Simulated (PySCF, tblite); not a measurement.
# C3H7Cl: changes of charge, part 2 of 3

tblite 0.8.0 and PySCF 2.14.0. Atoms count from 0. Earlier steps stand in the parts before.

## Step 10: Geometry optimisation at PBE0-D3(BJ)/def2-SVP

This step treats C3H7Cl+ (doublet), labelled `CCC[Cl+]` (the label fixes atoms and charge, not where charge and spin sit).

The job: settings as JSON, then the geometry in Å.

```
{"job": {"xc": "PBE0", "basis": "def2-SVP", "d3": "d3bj", "grid": 1, "kind": "geom"}, "charge": 1, "multiplicity": 2}
C     -1.238677     0.337839    -0.138452
C     -0.082141    -0.615694    -0.121311
C      1.271638    -0.013470     0.188961
Cl     1.297487     1.749100     0.292055
H     -1.308178     0.890885     0.804699
H     -2.174811    -0.182552    -0.322162
H     -1.106212     1.113952    -0.900247
H     -0.037583    -1.136643    -1.091857
H     -0.286202    -1.438919     0.580632
H      1.662309    -0.378124     1.151565
H      2.034265    -0.304611    -0.547214
```

Output:

```text
step   0  E = -577.82609262  max force = 0.027768
step   1  E = -577.82908780  max force = 0.005444
step   2  E = -577.82929245  max force = 0.004357
step   3  E = -577.82934964  max force = 0.001746
step   4  E = -577.82936134  max force = 0.000464
step   5  E = -577.82936233  max force = 0.000343
optimisation converged
```

Run time: 28 s. Hardware: 1 thread of Arm Neoverse V1, shared host; peak memory 0.4 GiB.

Relaxation path:

```
step  energy from step 0 (eV)  largest force component (eV/Å)
   0                   0.0000                          1.4279
   1                  -0.0815                          0.2799
   2                  -0.0871                          0.2240
   3                  -0.0886                          0.0898
   4                  -0.0889                          0.0239
   5                  -0.0890                          0.0176
```

Close pairs (by a distance rule), those that changed most:

```
  bond  before (Å)  after (Å)  change (Å)
C2–Cl3       1.766      1.728      -0.038
 C2–H9       1.101      1.126      +0.025
C2–H10       1.099      1.120      +0.021
 C1–C2       1.514      1.493      -0.021
 C1–H7       1.102      1.122      +0.020
 C1–H8       1.101      1.118      +0.017
 C0–H4       1.096      1.112      +0.016
 C0–H6       1.096      1.111      +0.015
```

The next job starts from the end point, and lists it.

```
                         at the end point                 value
  point group (found at 0.08 Å tolerance)                    C1
rotational constants (GHz, main isotopes)  11.234, 3.754, 2.961
                                     ⟨S²⟩                 0.752
```

## Step 11: Harmonic vibrations (C₃H₇Cl+ (doublet), CCC[Cl+]): PBE0-D3(BJ)/def2-SVP

The job: settings as JSON, then the geometry in Å.

```
{"job": {"xc": "PBE0", "basis": "def2-SVP", "d3": "d3bj", "grid": 2, "kind": "hessian"}, "charge": 1, "multiplicity": 2}
C     -1.234545     0.451589    -0.125778
C     -0.142870    -0.565541    -0.145300
C      1.244460    -0.112547     0.170739
Cl     1.503035     1.580597     0.401324
H     -1.287995     0.974244     0.854174
H     -2.210653    -0.000055    -0.340820
H     -1.047926     1.271525    -0.851199
H     -0.109424    -1.098083    -1.132741
H     -0.382292    -1.443817     0.503726
H      1.667130    -0.595193     1.095667
H      2.026457    -0.452631    -0.555613
```

Output:

```text
coarse grid: 9224 points
cycle   1  E = -577.7364474095  dE =  5.855e-01  |g| = 2.152e-01  |ddm| = 2.222e+00
cycle   2  E = -577.7061645243  dE =  3.028e-02  |g| = 3.191e-01  |ddm| = 6.235e-01
cycle   3  E = -577.7655238023  dE = -5.936e-02  |g| = 3.843e-02  |ddm| = 3.828e-01
cycle   4  E = -577.7655139929  dE =  9.809e-06  |g| = 3.859e-02  |ddm| = 1.186e-01
cycle   5  E = -577.7665264932  dE = -1.013e-03  |g| = 8.757e-03  |ddm| = 6.407e-02
cycle   6  E = -577.7665682310  dE = -4.174e-05  |g| = 2.890e-03  |ddm| = 9.977e-03
cycle   7  E = -577.7665731944  dE = -4.963e-06  |g| = 1.602e-03  |ddm| = 5.051e-03
final grid: 82976 points
cycle   8  E = -577.8293387410  dE = -4.993e-06  |g| = 5.984e-03  |ddm| = 1.537e-02
cycle   9  E = -577.8292852687  dE =  5.347e-05  |g| = 1.095e-02  |ddm| = 1.995e-02
cycle  10  E = -577.8293589563  dE = -7.369e-05  |g| = 1.229e-03  |ddm| = 1.515e-02
cycle  11  E = -577.8293599385  dE = -9.822e-07  |g| = 1.038e-04  |ddm| = 1.959e-03
cycle  12  E = -577.8293599589  dE = -2.042e-08  |g| = 5.369e-05  |ddm| = 3.011e-04
cycle  13  E = -577.8293599726  dE = -1.370e-08  |g| = 4.002e-05  |ddm| = 2.876e-04
cycle  14  E = -577.8293599826  dE = -9.997e-09  |g| = 2.443e-05  |ddm| = 2.804e-04
cycle  15  E = -577.8293599908  dE = -8.199e-09  |g| = 1.070e-05  |ddm| = 4.373e-04
cycle  16  E = -577.8293599917  dE = -8.437e-10  |g| = 5.104e-06  |ddm| = 1.404e-04
cycle  17  E = -577.8293599918  dE = -9.015e-11  |g| = 2.056e-06  |ddm| = 4.235e-05
converged SCF energy = -577.8293599918

mode    cm-1
  1     -52.2
  2     216.8
  3     255.3
  4     475.7
  5     518.2
  6     639.5
  7     740.7
  8     879.1
  9     916.5
 10     946.9
 11     972.8
 12    1053.2
 13    1102.4
 14    1159.1
 15    1204.3
 16    1260.5
 17    1308.7
 18    1348.9
 19    1370.9
 20    1421.9
 21    2824.1
 22    2860.2
 23    2891.9
 24    2919.4
 25    2969.4
 26    3002.0
 27    3196.4
ZPE 230.324  H(298)-E 247.773  G(298)-E 153.156 kJ/mol  S 317.35 J/(mol K)
```

It took 3.8 min on 1 thread of Arm Neoverse V1, shared host; peak memory 1.6 GiB.

Zero-point energy 230.32 kJ/mol (xTB gave 232.05). The log holds an imaginary mode, so this geometry is no minimum and the value is not that of one.

## Step 12: Relaxing the molecule at PBE0-D3(BJ)/def2-SVP

This step treats C₃H₇Cl+ (doublet), labelled `CCC[Cl+]` (the label fixes atoms and charge, not where charge and spin sit).

The job: settings as JSON, then the geometry in Å.

```
{"job": {"xc": "PBE0", "basis": "def2-SVP", "d3": "d3bj", "grid": 1, "kind": "geom"}, "charge": 1, "multiplicity": 2}
C     -1.240773     0.445396    -0.104306
C     -0.138574    -0.560255    -0.173507
C      1.238570    -0.115497     0.199706
Cl     1.507057     1.582137     0.389538
H     -1.300080     0.915873     0.904003
H     -2.212659    -0.006466    -0.338204
H     -1.064204     1.303802    -0.787087
H     -0.072787    -1.000679    -1.212533
H     -0.380300    -1.497323     0.389844
H      1.566569    -0.550437     1.197571
H      2.072338    -0.516309    -0.436154
```

Output:

```text
step   0  E = -577.82933264  max force = 0.003267
step   1  E = -577.82149954  max force = 0.035177
step   2  E = -577.82774275  max force = 0.014556
step   3  E = -577.82897995  max force = 0.007050
step   4  E = -577.82937732  max force = 0.001357
step   5  E = -577.82939120  max force = 0.000492
step   6  E = -577.82939339  max force = 0.000147
optimisation converged
```

Wall time 34 s (1 thread of Arm Neoverse V1, shared host); peak memory 0.4 GiB.

Relaxation path: (the energy doesn't fall at every step)

```
step  energy from step 0 (eV)  largest force component (eV/Å)
   0                   0.0000                          0.1680
   1                   0.2131                          1.8089
   2                   0.0433                          0.7485
   3                   0.0096                          0.3625
   4                  -0.0012                          0.0698
   5                  -0.0016                          0.0253
   6                  -0.0017                          0.0076
```

Close pairs (by a distance rule), those that changed most:

```
  bond  before (Å)  after (Å)  change (Å)
 C2–H9       1.137      1.129      -0.008
C2–H10       1.123      1.116      -0.006
 C1–H7       1.130      1.124      -0.006
 C1–H8       1.120      1.115      -0.004
 C0–H4       1.114      1.112      -0.002
 C0–H6       1.111      1.109      -0.002
 C1–C2       1.495      1.494      -0.001
 C0–C1       1.494      1.493      -0.001
```

The final coordinates are the input of the step that follows.

```
                         at the end point                 value
  point group (found at 0.08 Å tolerance)                    C1
rotational constants (GHz, main isotopes)  11.256, 3.740, 2.958
                                     ⟨S²⟩                 0.752
```

## Step 13: Harmonic vibrations (C3H7Cl+ (doublet), CCC[Cl+]): PBE0-D3(BJ)/def2-SVP

The job: settings as JSON, then the geometry in Å.

```
{"job": {"xc": "PBE0", "basis": "def2-SVP", "d3": "d3bj", "grid": 2, "kind": "hessian"}, "charge": 1, "multiplicity": 2}
C     -1.257406     0.402852    -0.066107
C     -0.128582    -0.571077    -0.139227
C      1.249918    -0.070334     0.143160
Cl     1.472048     1.639636     0.268662
H     -1.293061     0.911515     0.922534
H     -2.223241    -0.086607    -0.241654
H     -1.134559     1.235095    -0.789338
H     -0.096714    -1.062930    -1.149784
H     -0.312918    -1.477331     0.484237
H      1.646374    -0.462800     1.124996
H      2.053413    -0.457699    -0.528208
```

Output:

```text
coarse grid: 9224 points
cycle   1  E = -577.7366150362  dE =  5.846e-01  |g| = 2.158e-01  |ddm| = 2.221e+00
cycle   2  E = -577.7059448459  dE =  3.067e-02  |g| = 3.200e-01  |ddm| = 6.273e-01
cycle   3  E = -577.7657516703  dE = -5.981e-02  |g| = 3.982e-02  |ddm| = 3.881e-01
cycle   4  E = -577.7657878215  dE = -3.615e-05  |g| = 3.924e-02  |ddm| = 1.212e-01
cycle   5  E = -577.7668303210  dE = -1.042e-03  |g| = 8.750e-03  |ddm| = 6.448e-02
cycle   6  E = -577.7668730148  dE = -4.269e-05  |g| = 2.928e-03  |ddm| = 1.032e-02
cycle   7  E = -577.7668787683  dE = -5.753e-06  |g| = 1.624e-03  |ddm| = 5.490e-03
final grid: 82976 points
cycle   8  E = -577.8293939499  dE = -5.980e-06  |g| = 5.956e-03  |ddm| = 1.618e-02
cycle   9  E = -577.8293421060  dE =  5.184e-05  |g| = 1.084e-02  |ddm| = 1.969e-02
cycle  10  E = -577.8294141359  dE = -7.203e-05  |g| = 1.245e-03  |ddm| = 1.499e-02
cycle  11  E = -577.8294152030  dE = -1.067e-06  |g| = 1.477e-04  |ddm| = 2.027e-03
cycle  12  E = -577.8294153063  dE = -1.033e-07  |g| = 1.027e-04  |ddm| = 7.245e-04
cycle  13  E = -577.8294154083  dE = -1.021e-07  |g| = 7.979e-05  |ddm| = 1.011e-03
cycle  14  E = -577.8294154650  dE = -5.664e-08  |g| = 3.989e-05  |ddm| = 9.410e-04
cycle  15  E = -577.8294154818  dE = -1.679e-08  |g| = 1.177e-05  |ddm| = 7.488e-04
cycle  16  E = -577.8294154822  dE = -4.029e-10  |g| = 5.555e-06  |ddm| = 9.671e-05
cycle  17  E = -577.8294154822  dE = -4.752e-11  |g| = 2.236e-06  |ddm| = 2.311e-05
converged SCF energy = -577.8294154822

mode    cm-1
  1      23.4
  2     216.3
  3     251.9
  4     471.0
  5     524.7
  6     640.8
  7     740.4
  8     869.9
  9     914.9
 10     946.0
 11     978.1
 12    1040.1
 13    1102.6
 14    1168.1
 15    1208.5
 16    1262.7
 17    1302.6
 18    1348.1
 19    1374.7
 20    1423.3
 21    2792.4
 22    2843.3
 23    2927.2
 24    2943.8
 25    2970.3
 26    3012.6
 27    3195.1
ZPE 230.239  H(298)-E 247.867  G(298)-E 152.315 kJ/mol  S 320.48 J/(mol K)
```

Wall time 3.8 min (1 thread of Arm Neoverse V1, shared host); peak memory 1.6 GiB.

Zero-point energy 230.24 kJ/mol (xTB gave 232.05).

## Step 14: Single point (C3H7Cl): wB97X-D3(BJ)/ma-def2-TZVP

Geometry: PBE0-D3(BJ)/def2-SVP, that of another charge or spin state.

Settings changed since step 13:

```diff
@@ -1,2 +1,2 @@
-{"job": {"xc": "PBE0", "basis": "def2-SVP", "d3": "d3bj", "grid": 2, "kind": "hessian"}, "charge": 1, "multiplicity": 2}
+{"job": {"kind": "sp", "xc": "wB97X", "basis": "ma-def2-TZVP", "d3": "d3bj", "grid": 2}, "charge": 0, "multiplicity": 1}
 C     -1.257406     0.402852    -0.066107
```

Output:

```text
coarse grid: 9224 points
cycle   1  E = -578.8457103938  dE =  4.061e-01  |g| = 2.958e-01  |ddm| = 2.130e+00
cycle   2  E = -578.8598858241  dE = -1.418e-02  |g| = 2.381e-01  |ddm| = 4.688e-01
cycle   3  E = -578.8721031114  dE = -1.222e-02  |g| = 2.755e-02  |ddm| = 1.814e-01
cycle   4  E = -578.8723584936  dE = -2.554e-04  |g| = 1.009e-02  |ddm| = 4.621e-02
cycle   5  E = -578.8723898511  dE = -3.136e-05  |g| = 3.276e-03  |ddm| = 1.674e-02
cycle   6  E = -578.8723936095  dE = -3.758e-06  |g| = 8.435e-04  |ddm| = 7.378e-03
final grid: 82976 points
cycle   7  E = -578.8590405198  dE = -3.939e-05  |g| = 4.813e-03  |ddm| = 3.562e-02
cycle   8  E = -578.8590422029  dE = -1.683e-06  |g| = 2.448e-03  |ddm| = 5.081e-03
cycle   9  E = -578.8590430455  dE = -8.426e-07  |g| = 3.434e-04  |ddm| = 1.754e-03
cycle  10  E = -578.8590430759  dE = -3.043e-08  |g| = 1.274e-04  |ddm| = 3.941e-04
cycle  11  E = -578.8590430801  dE = -4.216e-09  |g| = 2.651e-05  |ddm| = 1.785e-04
converged SCF energy = -578.8590430801
```

It took 7.1 s on 1 thread of Arm Neoverse V1, shared host; peak memory 0.66 GiB.

## Step 15: Single point (C3H7Cl+ (doublet), CCC[Cl+]): wB97X-D3(BJ)/ma-def2-TZVP

Geometry: PBE0-D3(BJ)/def2-SVP.

Settings changed since step 14:

```diff
@@ -1,2 +1,2 @@
-{"job": {"kind": "sp", "xc": "wB97X", "basis": "ma-def2-TZVP", "d3": "d3bj", "grid": 2}, "charge": 0, "multiplicity": 1}
+{"job": {"kind": "sp", "xc": "wB97X", "basis": "ma-def2-TZVP", "d3": "d3bj", "grid": 2}, "charge": 1, "multiplicity": 2}
 C     -1.257406     0.402852    -0.066107
```

Output:

```text
final grid: 82976 points
cycle   1  E = -578.4630925303  dE = -2.314e-02  |g| = 1.529e-01  |ddm| = 4.493e-01
cycle   2  E = -578.4683213321  dE = -5.229e-03  |g| = 1.079e-01  |ddm| = 2.307e-01
cycle   3  E = -578.4726729816  dE = -4.352e-03  |g| = 7.566e-03  |ddm| = 9.159e-02
cycle   4  E = -578.4727198752  dE = -4.689e-05  |g| = 4.762e-03  |ddm| = 1.231e-02
cycle   5  E = -578.4727446910  dE = -2.482e-05  |g| = 1.813e-03  |ddm| = 8.078e-03
cycle   6  E = -578.4727580102  dE = -1.332e-05  |g| = 1.482e-03  |ddm| = 5.992e-03
cycle   7  E = -578.4727659622  dE = -7.952e-06  |g| = 1.026e-03  |ddm| = 4.774e-03
cycle   8  E = -578.4727721989  dE = -6.237e-06  |g| = 4.748e-04  |ddm| = 6.571e-03
cycle   9  E = -578.4727734853  dE = -1.286e-06  |g| = 1.864e-04  |ddm| = 3.344e-03
cycle  10  E = -578.4727737004  dE = -2.151e-07  |g| = 1.244e-04  |ddm| = 9.947e-04
cycle  11  E = -578.4727738019  dE = -1.016e-07  |g| = 7.661e-05  |ddm| = 6.997e-04
cycle  12  E = -578.4727738528  dE = -5.089e-08  |g| = 6.486e-05  |ddm| = 3.560e-04
cycle  13  E = -578.4727738988  dE = -4.597e-08  |g| = 5.410e-05  |ddm| = 4.022e-04
cycle  14  E = -578.4727739650  dE = -6.624e-08  |g| = 3.902e-05  |ddm| = 7.755e-04
cycle  15  E = -578.4727739970  dE = -3.193e-08  |g| = 1.920e-05  |ddm| = 6.418e-04
cycle  16  E = -578.4727740049  dE = -7.915e-09  |g| = 1.248e-05  |ddm| = 3.781e-04
converged SCF energy = -578.4727740049
```

Wall time 25 s (1 thread of Arm Neoverse V1, shared host); peak memory 0.72 GiB.

## Step 16: Single point (C3H7Cl): wB97X-D3(BJ)/ma-def2-TZVP in dichloromethane

Geometry: PBE0-D3(BJ)/def2-SVP.

The job: settings as JSON, then the geometry in Å.

```
{"job": {"kind": "sp", "xc": "wB97X", "basis": "ma-def2-TZVP", "d3": "d3bj", "grid": 2, "solvent": "dichloromethane"}, "charge": 0, "multiplicity": 1}
C     -1.266420     0.296365     0.026632
C     -0.057488    -0.576622    -0.263251
C      1.254435    -0.005494     0.233598
Cl     1.668946     1.541708    -0.574632
H     -1.399396     0.448732     1.109746
H     -2.188358    -0.158568    -0.364189
H     -1.150624     1.286293    -0.438825
H      0.027331    -0.764944    -1.346252
H     -0.178326    -1.565370     0.214002
H      1.220586     0.205190     1.312549
H      2.090359    -0.690867     0.039219
```

Output:

```text
final grid: 82976 points
cycle   1  E = -578.8799712292  dE = -4.611e-04  |g| = 1.137e-02  |ddm| = 1.196e-01
cycle   2  E = -578.8800188408  dE = -4.761e-05  |g| = 6.922e-03  |ddm| = 3.783e-02
cycle   3  E = -578.8800307176  dE = -1.188e-05  |g| = 1.993e-03  |ddm| = 1.047e-02
cycle   4  E = -578.8800331222  dE = -2.405e-06  |g| = 5.647e-04  |ddm| = 9.100e-03
cycle   5  E = -578.8800332938  dE = -1.716e-07  |g| = 1.597e-04  |ddm| = 2.352e-03
cycle   6  E = -578.8800333029  dE = -9.129e-09  |g| = 3.127e-05  |ddm| = 3.775e-04
converged SCF energy = -578.8800333029
```

It took 6.7 s on 1 thread of Arm Neoverse V1, shared host; peak memory 0.72 GiB.

## Step 17: Single point (C3H7Cl+ (doublet), CCC[Cl+]): wB97X-D3(BJ)/ma-def2-TZVP in dichloromethane

Geometry: PBE0-D3(BJ)/def2-SVP.

The job: settings as JSON, then the geometry in Å.

```
{"job": {"kind": "sp", "xc": "wB97X", "basis": "ma-def2-TZVP", "d3": "d3bj", "grid": 2, "solvent": "dichloromethane"}, "charge": 1, "multiplicity": 2}
C     -1.257406     0.402852    -0.066107
C     -0.128582    -0.571077    -0.139227
C      1.249918    -0.070334     0.143160
Cl     1.472048     1.639636     0.268662
H     -1.293061     0.911515     0.922534
H     -2.223241    -0.086607    -0.241654
H     -1.134559     1.235095    -0.789338
H     -0.096714    -1.062930    -1.149784
H     -0.312918    -1.477331     0.484237
H      1.646374    -0.462800     1.124996
H      2.053413    -0.457699    -0.528208
```

Output:

```text
final grid: 82976 points
cycle   1  E = -578.5595688785  dE = -9.514e-04  |g| = 1.418e-02  |ddm| = 1.209e-01
cycle   2  E = -578.5596885755  dE = -1.197e-04  |g| = 1.123e-02  |ddm| = 3.435e-02
cycle   3  E = -578.5597623566  dE = -7.378e-05  |g| = 2.642e-03  |ddm| = 9.404e-03
cycle   4  E = -578.5597873736  dE = -2.502e-05  |g| = 1.396e-03  |ddm| = 8.848e-03
cycle   5  E = -578.5597960841  dE = -8.710e-06  |g| = 7.801e-04  |ddm| = 4.064e-03
cycle   6  E = -578.5598014499  dE = -5.366e-06  |g| = 5.196e-04  |ddm| = 4.528e-03
cycle   7  E = -578.5598027781  dE = -1.328e-06  |g| = 3.451e-04  |ddm| = 2.032e-03
cycle   8  E = -578.5598036013  dE = -8.232e-07  |g| = 2.641e-04  |ddm| = 1.583e-03
cycle   9  E = -578.5598043256  dE = -7.244e-07  |g| = 1.112e-04  |ddm| = 2.408e-03
cycle  10  E = -578.5598044502  dE = -1.245e-07  |g| = 6.046e-05  |ddm| = 1.006e-03
cycle  11  E = -578.5598044825  dE = -3.232e-08  |g| = 4.938e-05  |ddm| = 3.528e-04
cycle  12  E = -578.5598045088  dE = -2.632e-08  |g| = 4.079e-05  |ddm| = 2.843e-04
cycle  13  E = -578.5598045426  dE = -3.380e-08  |g| = 2.860e-05  |ddm| = 4.846e-04
cycle  14  E = -578.5598045639  dE = -2.128e-08  |g| = 1.535e-05  |ddm| = 5.767e-04
cycle  15  E = -578.5598045672  dE = -3.253e-09  |g| = 7.111e-06  |ddm| = 2.303e-04
converged SCF energy = -578.5598045672
```

Wall time 21 s (1 thread of Arm Neoverse V1, shared host); peak memory 0.72 GiB.

## Step 18: Changes of charge: wB97X-D3(BJ)/ma-def2-TZVP

This step combines the energies above: geometries from PBE0-D3(BJ)/def2-SVP, zero-point and thermal terms from PBE0-D3(BJ)/def2-SVP.

The job: settings as JSON, then the geometry in Å.

```
{"job": {"kind": "rx", "dirs": [1], "geom": {"xc": "PBE0", "basis": "def2-SVP", "d3": "d3bj", "grid": 1}, "hess": 1, "level": {"xc": "wB97X", "basis": "ma-def2-TZVP", "d3": "d3bj", "solvents": ["dichloromethane"]}}, "charge": 0, "multiplicity": 1}
C     -1.266420     0.296365     0.026632
C     -0.057488    -0.576622    -0.263251
C      1.254435    -0.005494     0.233598
Cl     1.668946     1.541708    -0.574632
H     -1.399396     0.448732     1.109746
H     -2.188358    -0.158568    -0.364189
H     -1.150624     1.286293    -0.438825
H      0.027331    -0.764944    -1.346252
H     -0.178326    -1.565370     0.214002
H      1.220586     0.205190     1.312549
H      2.090359    -0.690867     0.039219
```

Output (the driver's rows laid out field by field):

```text
ionisation and electron attachment, wB97X-D3(BJ)/ma-def2-TZVP // PBE0-D3(BJ)/def2-SVP

row 1
  change                  oxidation
  charge                  1
  multiplicity            2
  vertical_ev             11.0119
  vertical_s2             0.754
  formula                 C3H7Cl
  smiles                  CCC[Cl+]
  kept                    yes
  pieces                  1
  point_group             C1
  adiabatic_electronic_ev 10.9799
  adiabatic_ev            10.7689
  free_energy_ev          10.733
  s2                      0.754
  bonds_moved             2 3 1.794 1.729; 2 9 1.1 1.129; 0 1 1.519 1.493; 1 7 1.103 1.124
  spin_on                 3 Cl 0.559; 9 H 0.108
  charge_moved            3 Cl 0.542; 9 H 0.12; 10 H 0.095
  vertical_back_ev        10.5109
  relaxation_parent_ev    0.469
  relaxation_ion_ev       0.032
  reorganisation_ev       0.501
  solution                solvent dichloromethane, absolute_potential_v 8.4669, solvation_parent_kj -9.86, solvation_ion_kj -228.5
```

Run time: 13 min. Hardware: 1 thread of Arm Neoverse V1, shared host; peak memory 0.72 GiB.

Energy taken up on oxidation, or given off on reduction (eV; adiabatic with zero-point energy):

```
                    change   product  vertical  adiabatic  free energy  reorganisation  ⟨S²⟩
oxidation (multiplicity 2)  CCC[Cl+]     11.01      10.77        10.73            0.50  0.75
```

On oxidation to multiplicity 2 charge changes most on Cl3 (+0.54 e), H9 (+0.12 e), H10 (+0.10 e); the spin sits on Cl3 (0.56), H9 (0.11); the bond C2–Cl3 goes from 1.794 to 1.729 Å; the absolute potential is 8.47 V in dichloromethane.

## Step 19: Single point (C₃H₇Cl): B3LYP-D3(BJ)/ma-def2-TZVP

Geometry: PBE0-D3(BJ)/def2-SVP.

Settings changed since step 18:

```diff
@@ -1,2 +1,2 @@
-{"job": {"kind": "rx", "dirs": [1], "geom": {"xc": "PBE0", "basis": "def2-SVP", "d3": "d3bj", "grid": 1}, "hess": 1, "level": {"xc": "wB97X", "basis": "ma-def2-TZVP", "d3": "d3bj", "solvents": ["dichloromethane"]}}, "charge": 0, "multiplicity": 1}
+{"job": {"kind": "sp", "xc": "B3LYP", "basis": "ma-def2-TZVP", "d3": "d3bj", "grid": 2}, "charge": 0, "multiplicity": 1}
 C     -1.266420     0.296365     0.026632
```

Output:

```text
coarse grid: 9224 points
cycle   1  E = -578.8036776073  dE =  1.179e-01  |g| = 3.568e-01  |ddm| = 2.130e+00
cycle   2  E = -578.7939185769  dE =  9.759e-03  |g| = 4.168e-01  |ddm| = 6.760e-01
cycle   3  E = -578.8380468013  dE = -4.413e-02  |g| = 3.524e-02  |ddm| = 3.592e-01
cycle   4  E = -578.8382899217  dE = -2.431e-04  |g| = 1.623e-02  |ddm| = 6.755e-02
cycle   5  E = -578.8383484928  dE = -5.857e-05  |g| = 2.869e-03  |ddm| = 2.367e-02
cycle   6  E = -578.8383497871  dE = -1.294e-06  |g| = 1.002e-03  |ddm| = 2.948e-03
final grid: 82976 points
cycle   7  E = -578.8315909854  dE = -3.871e-05  |g| = 5.213e-03  |ddm| = 4.586e-02
cycle   8  E = -578.8315854492  dE =  5.536e-06  |g| = 6.888e-03  |ddm| = 8.021e-03
cycle   9  E = -578.8315971749  dE = -1.173e-05  |g| = 6.154e-04  |ddm| = 5.309e-03
cycle  10  E = -578.8315972597  dE = -8.480e-08  |g| = 2.549e-04  |ddm| = 7.954e-04
cycle  11  E = -578.8315972745  dE = -1.476e-08  |g| = 4.875e-05  |ddm| = 1.909e-04
cycle  12  E = -578.8315972750  dE = -5.405e-10  |g| = 1.164e-05  |ddm| = 7.449e-05
converged SCF energy = -578.8315972750
```

Wall time 6.6 s (1 thread of Arm Neoverse V1, shared host); peak memory 0.62 GiB.

## Step 20: Single point (C3H7Cl+ (doublet)): B3LYP-D3(BJ)/ma-def2-TZVP

Geometry: PBE0-D3(BJ)/def2-SVP, that of another charge or spin state.

Settings changed since step 19:

```diff
@@ -1,2 +1,2 @@
-{"job": {"kind": "sp", "xc": "B3LYP", "basis": "ma-def2-TZVP", "d3": "d3bj", "grid": 2}, "charge": 0, "multiplicity": 1}
+{"job": {"kind": "sp", "xc": "B3LYP", "basis": "ma-def2-TZVP", "d3": "d3bj", "grid": 2}, "charge": 1, "multiplicity": 2}
 C     -1.266420     0.296365     0.026632
```

Output:

```text
final grid: 82976 points
cycle   1  E = -578.4359548313  dE = -1.060e-10  |g| = 4.838e-05  |ddm| = 9.925e-05
converged SCF energy = -578.4359548313
```

It took 68 s on 1 thread of Arm Neoverse V1, shared host; peak memory 0.63 GiB.

(Part 2 of 3 ends here.)
